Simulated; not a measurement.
## Lattice constants (Å) in related cells

A. Si (diamond, Fd-3m)
B. ZnSiP2 (chalcopyrite, I-42d)

Plane-wave PAW calculations with the program, its default PAW set. Each column's cells are at rest at that level. The structures are the rest points that the relaxations reached, not proven lowest. Distinct lengths of the conventional cell; for sheets those of the run's cell.

| cell | PBE | r2SCAN (own geometry) |
|---|---|---|
| A | 5.470 | 5.444 |
| B | 5.419, 10.538 | 5.376, 10.468 |

With PBE the first length of A exceeds that of B by 0.051 Å. With r2SCAN (own geometry) the first length of A exceeds that of B by 0.068 Å.
